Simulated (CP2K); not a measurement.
# singlet [SiH3]+ at 3 levels

We compute a comparison of 3 runs (B3LYP/6-31G*, AM1, GFN2-xTB) of singlet [SiH3]+. 

The calculation is run with CP2K 2026.2.

1 further run of the same task is left out (it didn't finish).

## 1. The molecule

[SiH3]+: 4 atoms, total charge +1, spin state singlet. SMILES of the parent species: `[SiH3]`. The shape is that of a PBE0-D4/def2-TZVP optimisation. That shape belongs to the parent species and isn't relaxed for this state.

Bond lengths: Si1–H2 1.486 Å, Si1–H3 1.486 Å, Si1–H4 1.486 Å. Angles: H2–Si1–H3 111.2°, H2–Si1–H4 111.2°, H3–Si1–H4 111.2°.

## 2. A single-point energy at B3LYP/6-31G(d) (spherical functions) (run 1)

File molecule.inp:

```
&GLOBAL
    PROJECT_NAME molecule
    RUN_TYPE ENERGY
    PRINT_LEVEL MEDIUM
&END GLOBAL

&FORCE_EVAL
    METHOD QS
    &DFT
        BASIS_SET_FILE_NAME ./6_31gs.basis
        POTENTIAL_FILE_NAME POTENTIAL
        CHARGE 1
        ! Quickstep
        &QS
            METHOD GAPW
            EPS_DEFAULT 1.0E-10
        &END QS
        ! plane-wave cutoff in Ry
        &MGRID
            CUTOFF 280
            REL_CUTOFF 50
            NGRIDS 4
        &END MGRID
        &POISSON
            PERIODIC NONE
            POISSON_SOLVER MULTIPOLE
        &END POISSON
        &SCF
            SCF_GUESS ATOMIC
            EPS_SCF 1.0E-07
            MAX_SCF 100
            ADDED_MOS 10
            &DIAGONALIZATION
                ALGORITHM STANDARD
            &END DIAGONALIZATION
            &MIXING
                METHOD DIRECT_P_MIXING
                ALPHA 0.4
            &END MIXING
        &END SCF
        &XC
            &XC_FUNCTIONAL
                &HYB_GGA_XC_B3LYP
                &END HYB_GGA_XC_B3LYP
            &END XC_FUNCTIONAL
            &HF
                FRACTION 0.2
                &SCREENING
                    EPS_SCHWARZ 1.0E-10
                &END SCREENING
                &MEMORY
                    MAX_MEMORY 1050
                &END MEMORY
            &END HF
        &END XC
        ! extra output
        &PRINT
            &MOMENTS
                PERIODIC F
                REFERENCE COM
                MAX_MOMENT 1
            &END MOMENTS
            &MO ON
                ENERGIES T
                OCCUPATION_NUMBERS T
                NDIGITS 6
                &EACH
                    QS_SCF 0
                &END EACH
                ADD_LAST NUMERIC
            &END MO
            &LOWDIN ON
            &END LOWDIN
            &HIRSHFELD OFF
            &END HIRSHFELD
        &END PRINT
    &END DFT
    ! structure
    &SUBSYS
        ! box in angstrom
        &CELL
            ABC 8.2 9.2 9.1
            PERIODIC NONE
        &END CELL
        &COORD
            Si     0.293780    -0.026900    -0.164030
            H      0.559150     0.665300     1.123900
            H     -0.224040    -1.401650     0.060130
            H     -0.628890     0.763250    -1.019990
        &END COORD
        &TOPOLOGY
            &CENTER_COORDINATES
            &END CENTER_COORDINATES
        &END TOPOLOGY
        &KIND Si
            BASIS_SET 6-31Gs
            POTENTIAL ALL
            LEBEDEV_GRID 194
            RADIAL_GRID 100
        &END KIND
        &KIND H
            BASIS_SET 6-31Gs
            POTENTIAL ALL
            LEBEDEV_GRID 194
            RADIAL_GRID 100
        &END KIND
    &END SUBSYS
&END FORCE_EVAL
```

On the command line:

```sh
$ OMP_NUM_THREADS=1 cp2k.psmp -i molecule.inp > molecule.out 2>&1
```

What it wrote:

```text
CP2K| version string:                                       CP2K version 2026.2
[...]
 GLOBAL| Method name                                                        CP2K
[...]
 GLOBAL| Run type                                                         ENERGY
[...]
 DFT| Spin restricted Kohn-Sham (RKS) calculation                            RKS
 DFT| Multiplicity                                                             1
[...]
 DFT| Charge                                                                   1
[...]
 FUNCTIONAL| HYB_GGA_XC_B3LYP:
[...]
 QS| Method:                                                                GAPW
[...]
 QS| Density cutoff [a.u.]:                                                140.0
[...]
 QS| Relative density cutoff [a.u.]:                                        25.0
[...]
                             - Atoms:                                          4
[...]
                             - Spherical basis functions:                     24
[...]
 Number of electrons:                                                         16
[...]
     1 P_Mix/Diag. 0.40E+00    1.2     0.58696288      -280.7705750519 -2.81E+02
[...]
    13 DIIS/Diag.  0.21E-07    0.8     7.5584E-09      -290.9046371454 -1.65E-12
  *** SCF run converged in    13 steps ***
[...]
  Overlap energy of the core charge distribution:               0.00000009330272
  Self energy of the core charge distribution:               -129.89182912133572
  Core Hamiltonian energy:                                   -160.71734231050704
  Hartree energy:                                              36.35599185927892
  Exchange-correlation energy:                                 -5.26480821323605
  Hartree-Fock Exchange energy:                                -4.22186805320455
[...]
 ENERGY| Total FORCE_EVAL ( QS ) energy [hartree]           -290.904637145413915
[...]
```

It took 11 s on 1 thread of Arm Neoverse V2, shared host; peak memory 0.46 GiB.

## 3. The energy at AM1 (run 2)

File job.inp:

```
&global
    project_name job
    run_type ENERGY
    print_level MEDIUM
&end global

&force_eval
    method QUICKSTEP
    &dft
        charge 1
        &qs
            method AM1
            eps_default 1.0E-10
            &se
                &coulomb
                    cutoff [angstrom] 50
                    rc_range [angstrom] 0
                &end coulomb
                &exchange
                    cutoff [angstrom] 50
                    rc_range [angstrom] 0
                &end exchange
            &end se
        &end qs
        ! isolated system
        &poisson
            periodic NONE
            poisson_solver ANALYTIC
        &end poisson
        ! SCF settings
        &scf
            scf_guess ATOMIC
            eps_scf 1.0E-07
            max_scf 50
            &ot
                minimizer CG
                preconditioner FULL_SINGLE_INVERSE
            &end ot
            &outer_scf
                eps_scf 1.0E-07
                max_scf 10
            &end outer_scf
        &end scf
        ! extra output
        &print
            &moments
                periodic F
                reference COM
                max_moment 1
            &end moments
            &mo_cubes
                nlumo 1
                nhomo -1
                write_cube F
            &end mo_cubes
            &hirshfeld OFF
            &end hirshfeld
        &end print
    &end dft
    &subsys
        &cell
            abc 13.2 14.2 14.1
            periodic NONE
        &end cell
        &coord
            UNIT bohr
            Si     0.5551637    -0.0508336    -0.3099718
            H      1.0566404     1.2572348     2.1238632
            H     -0.4233742    -2.6487346     0.1136292
            H     -1.1884299     1.4423335    -1.9275017
        &end coord
        &topology
            &center_coordinates
            &end center_coordinates
        &end topology
    &end subsys
&end force_eval
```

On the command line:

```sh
$ OMP_NUM_THREADS=1 cp2k.psmp -i job.inp > job.out 2>&1
```

What it wrote:

```text
CP2K| version string:                                       CP2K version 2026.2
[...]
 GLOBAL| Method name                                                        CP2K
[...]
 GLOBAL| Run type                                                         ENERGY
[...]
                             - Atoms:                                          4
[...]
                             - Spherical basis functions:                      7
[...]
 Number of electrons:                                                          6
[...]
     1 OT CG       0.80E-01    0.0     0.29337802        -3.5666077329 -3.57E+00
[...]
    25 OT CG       0.18E+00    0.0     0.00000004        -4.2074840252 -5.51E-14
  *** SCF run converged in    25 steps ***
  Core-core repulsion energy [eV]:                            108.84134882119261
  Core Hamiltonian energy [eV]:                              -138.11632150692469
  Two-electron integral energy [eV]:                         -170.43298038842192
  Electronic energy [eV]:                                    -223.33281170113565
  Total energy [eV]:                                         -114.49146287994306
  Atomic reference energy [eV]:                               124.66932702632670
  Heat of formation [kcal/mol]:                               234.70714157005310
[...]
 SE_DIPOLE| Moment [Debye]         -1.65764937       0.15177811       0.92553805
 SE_DIPOLE| Derivative [a.u.]       0.00000000       0.00000000       0.00000000
 *** WARNING in qs_scf_post_se.F:140 :: Printing of MO cube files not ***
 *** implemented for Semi-Empirical method.                           ***
 ENERGY| Total FORCE_EVAL ( QS ) energy [hartree]             -4.207484025196225
[...]
```

Run time: 0.38 s. Hardware: 1 thread of Arm Neoverse V2, shared host.

## 4. The energy at GFN2-xTB (run 3)

File run.inp:

```
&FORCE_EVAL
  METHOD QUICKSTEP
  &DFT
    CHARGE 1
    &QS
      METHOD XTB
      EPS_DEFAULT 1.0E-10
      &XTB
        GFN_TYPE TBLITE
        &TBLITE
          METHOD GFN2
        &END TBLITE
        CHECK_ATOMIC_CHARGES F
      &END XTB
    &END QS
    &POISSON
      PERIODIC NONE
      POISSON_SOLVER ANALYTIC
    &END POISSON
    &SCF
      SCF_GUESS ATOMIC
      EPS_SCF 1.0E-07
      MAX_SCF 150
      ADDED_MOS 8
      &DIAGONALIZATION
        ALGORITHM STANDARD
      &END DIAGONALIZATION
      &MIXING
        METHOD DIRECT_P_MIXING
        ALPHA 0.4
      &END MIXING
      &SMEAR ON
        METHOD FERMI_DIRAC
        ELECTRONIC_TEMPERATURE [K] 300
      &END SMEAR
    &END SCF
    &PRINT
      &MOMENTS
        PERIODIC F
        REFERENCE COM
        MAX_MOMENT 1
      &END MOMENTS
      &MO ON
        ENERGIES T
        OCCUPATION_NUMBERS T
        NDIGITS 6
        &EACH
          QS_SCF 0
        &END EACH
        ADD_LAST NUMERIC
      &END MO
      &HIRSHFELD OFF
      &END HIRSHFELD
    &END PRINT
  &END DFT
  &SUBSYS
    &CELL
      ABC 11.2 12.2 12.1
      PERIODIC NONE
    &END CELL
    &COORD
      Si     0.293780    -0.026900    -0.164030
      H      0.559150     0.665300     1.123900
      H     -0.224040    -1.401650     0.060130
      H     -0.628890     0.763250    -1.019990
    &END COORD
    &TOPOLOGY
      &CENTER_COORDINATES
      &END CENTER_COORDINATES
    &END TOPOLOGY
  &END SUBSYS
&END FORCE_EVAL

&GLOBAL
  PROJECT_NAME run
  RUN_TYPE ENERGY
  PRINT_LEVEL MEDIUM
&END GLOBAL
```

On the command line:

```sh
$ OMP_NUM_THREADS=1 cp2k.psmp run.inp > run.out
```

What it wrote:

```text
CP2K| version string:                                       CP2K version 2026.2
[...]
 GLOBAL| Method name                                                        CP2K
[...]
 GLOBAL| Run type                                                         ENERGY
[...]
                             - Atoms:                                          4
[...]
                             - Spherical basis functions:                     12
[...]
 Number of electrons:                                                          6
[...]
  *** SCF run converged in    13 steps ***
[...]
  Fermi energy:                                                -0.60152972863638
[...]
 TB_DIPOLE| Moment [Debye]         -0.48120095       0.04405834       0.26866804
 TB_DIPOLE| Derivative [a.u.]       0.00000000       0.00000000       0.00000000
[...]
 ENERGY| Total FORCE_EVAL ( QS ) energy [hartree]             -2.767671582982773
[...]
```

Wall time 0.2 s (1 thread of Arm Neoverse V2, shared host).

## 5. Overview of the runs

| run | level | scheme | iteration cap | energy (Eh) | HOMO energy (eV) | LUMO energy (eV) | HOMO–LUMO gap (eV) | wall time |
| --- | --- | --- | --- | --- | --- | --- | --- | --- |
| 1 | B3LYP/6-31G* (spherical functions) | GAPW | 100 | -290.904637 | -17.22 | -11.59 | 5.63 | 11 s |
| 2 | AM1 | – | 50 | -4.207484 | – | – | – | 0.38 s |
| 3 | GFN2-xTB | – | 150 | -2.767672 | -18.83 | -15.44 | 3.40 | 0.2 s |

## 6. Results

| quantity | value |
| --- | --- |
| run 3: total energy | -2.76767 Eh |
| run 3: HOMO energy | -18.83 eV |
| run 3: LUMO energy | -15.44 eV |
| run 3: HOMO–LUMO gap | 3.40 eV |
| run 3: dispersion energy | -1.46 kJ/mol |

**Reading.** Force-field and semi-empirical energies have zeros of their own, so their totals don't compare. All runs together took 12 s, the longest 11 s.
